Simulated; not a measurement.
# HB–S–Ga⁺, quintet in cc-pVDZ: errors against UCCSDT(Q)

Geometry: that of the HB–S–Ga, quartet, kept fixed. The triplet lies 4.4 eV lower here.

```xyz
4

B     0.0000   -0.9552    2.1533
S     0.0000    0.5526    1.2150
Ga    0.0000   -0.0925   -0.9411
H     0.0000   -0.9356    3.3507
```

Basis cc-pVDZ. Correlated methods freeze the noble-gas cores and the filled d shells of p-block atoms, which leaves 12 electrons in 44 orbitals. R marks a restricted (for open shells ROHF) determinant, U an unrestricted one. No spin–orbit coupling is included, and no scalar relativity.

Full CI isn't at hand for all of this; UCCSDT(Q) serves as the reference, and is uncertain by about the last step of the cluster series. The frozen core follows each run's orbitals, which can shift R against U totals by a few meV for light atoms and by up to 0.1 eV past Ca.

```
UHF ⟨S²⟩                          : 6.015
T1 diagnostic (RCCSD)             : 0.0348
largest doubles amplitude (RCCSD) : 0.036
T1 diagnostic (UCCSD)             : 0.0319
```

```csv
level,E − E(UCCSDT(Q)) (meV),wall time
UHF,5921,–
UMP2,1215,–
UCCSD,237,–
UCCSD(T),61,58 s
UCCSDT,14,–
```

Run but not shown, since their state, orbitals or frozen core can't be matched to the reference's or they repeat it: RHF, RMP2, RCCSD, RCCSD(T), BCCD(T), RCCSDT, RCCSDT(Q).

Times hold each run's SCF and search for its determinant on a shared host, so for small cases they say little of a method's own cost; they ran on 1 thread of Arm Neoverse V1.
